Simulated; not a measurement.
Reaction: CH6Si (methylsilane, SMILES C[SiH3]) → CH3 (SMILES [CH3], doublet) + SiH3 (SMILES [SiH3], doublet) (the C-Si bond breaks)
Each species at its own B3LYP-D3(BJ)/def2-TZVP minimum.

Wanted: bond dissociation energy (enthalpy at 298 K, B3LYP-D3(BJ) rigid-rotor harmonic-oscillator terms), in kcal/mol. Radicals and triplets start from unrestricted determinants; spin-orbit coupling is neglected. CBS(X,Y): correlation extrapolated as X^-3, Hartree-Fock from the larger set (Q,5: extrapolated as (X+1)exp(-9√X)). A bracket is a step between two methods taken in the basis named. Functionals run without relativity, which enters their misses. Double hybrids freeze cores in their MP2 part. 'core' is core correlation in cc-pwCVTZ (1s frozen past Ne), 'X2C' scalar relativity in cc-pVTZ-DK, both at CCSD(T).

CCSD(T)/CBS(cc-pV(Q+d)Z,cc-pV(5+d)Z) + [CCSDT(Q) - CCSD(T)]/cc-pV(T+d)Z + core + X2C gives 88.9 kcal/mol.

How far off this value is PBE/def2-TZVPD, in which direction, and which of these levels come nearer: B3LYP/def2-TZVPD, PBE0/def2-TZVPD, wB97M-V/def2-TZVPD, B2PLYP/def2-TZVPD, CCSD(T)/CBS(cc-pV(Q+d)Z,cc-pV(5+d)Z) + core + X2C?

PBE gives 85.0 kcal/mol, 3.9 kcal/mol below it. Differences of the others: B3LYP/def2-TZVPD -6.3; PBE0/def2-TZVPD -4.2; wB97M-V/def2-TZVPD 1.2; B2PLYP/def2-TZVPD -3.8; CCSD(T)/CBS(cc-pV(Q+d)Z,cc-pV(5+d)Z) + core + X2C 0.1 kcal/mol. Nearer than PBE: wB97M-V/def2-TZVPD, B2PLYP/def2-TZVPD, CCSD(T)/CBS(cc-pV(Q+d)Z,cc-pV(5+d)Z) + core + X2C.
